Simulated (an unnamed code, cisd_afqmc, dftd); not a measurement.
Reaction: N2 (molecular nitrogen, SMILES N#N) → N2+ (parent SMILES N#N, doublet) + e-
Each species at its own B3LYP-D3(BJ)/def2-TZVP minimum (unnamed code).

Property: adiabatic ionisation energy (0 K, harmonic B3LYP-D3(BJ) zero-point energies), in eV. Open shells are spin-unrestricted; no spin-orbit coupling. Cores are frozen in correlated methods. No relativity. The Monte Carlo rows (phaseless AFQMC, CISD trial, step 0.005/hartree) carry one-sigma bars that omit the constraint's bias. Outlying blocks are dropped, and bars are widened where a walk drifts. Over all cases where full CI ran beside it in this data, AFQMC minus full CI had a median of +0.1 mEh and passed +0.4 mEh in a tenth of the cases. CBS(X,Y): correlation extrapolated as X^-3, Hartree-Fock from the larger set (Q,5: extrapolated as (X+1)exp(-9√X)). A bracket is a step between two methods taken in the basis named. Double hybrids freeze cores in their MP2 part. The determinant of N2+ (parent SMILES N#N, doublet) is a saddle point of the SCF energy; a lower one exists, which strains HF and MP2.

```
level                                                                                             program  adiabatic ionisation energy (eV)  difference against the last row
-----------------------------------------------------------------------------------------  --------------  --------------------------------  -------------------------------
PBE-D4/def2-TZVPD                                                                         unnamed + dftd4                             15.36                            -0.21
PBE/def2-TZVPD                                                                                    unnamed                             15.36                            -0.21
r2SCAN-D4/def2-TZVPD                                                                      unnamed + dftd4                             15.56                            -0.01
r2SCAN/def2-TZVPD                                                                                 unnamed                             15.56                            -0.01
PBE0-D3(BJ)/def2-TZVPD                                                                    unnamed + dftd3                             15.74                             0.17
PBE0/def2-TZVPD                                                                                   unnamed                             15.74                             0.17
B2PLYP-D3(BJ)/def2-TZVPD                                                                  unnamed + dftd3                             15.72                             0.15
B2GP-PLYP-D4/def2-TZVPD                                                                   unnamed + dftd4                             16.11                             0.54
MP2/cc-pVQZ                                                                                       unnamed                             15.35                            -0.22
CCSD/CBS(cc-pVTZ,cc-pVQZ)                                                                         unnamed                             15.74                             0.17
CCSD/CBS(cc-pVQZ,cc-pV5Z)                                                                         unnamed                             15.75                             0.18
CCSDT(Q)/cc-pVQZ                                                                                  unnamed                             15.48                            -0.09
AFQMC/CISD/cc-pVDZ                                                                             cisd_afqmc                      15.06 ± 0.02                            -0.51
CCSD(T)/CBS(cc-pVQZ,cc-pV5Z) + [CCSDT(Q) - CCSD(T)]/cc-pVTZ + [CCSDTQ - CCSDT(Q)]/cc-pVDZ         unnamed                             15.57                             0.00
CCSD(T)/CBS(cc-pVQZ,cc-pV5Z) + [CCSDT(Q) - CCSD(T)]/cc-pVQZ + [CCSDTQ - CCSDT(Q)]/cc-pVDZ         unnamed                             15.57                             0.00
```
